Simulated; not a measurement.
Input:

Input:
```yaml
crystal:
  periodic: [false, false, false]
  atoms:
    - {symbol: C, position_ang: [-0.00000000, -0.00000000, -1.08079300]}
    - {symbol: S, position_ang: [0.00000000, 0.00000000, 0.40529737]}
basis:
  gaussian:
    orbitals: def2-TZVPD
hamiltonian:
  xc: {name: LC-wPBE}
total_charge: 1
magnetization: {spin_polarized: true, initial_magnetization: 1}
output: {forces: true}
```

Question: Which total energy does the run end on?

Answer: -435.66061 Eh (LC-wPBE/def2-TZVPD). The basis has 83 functions.
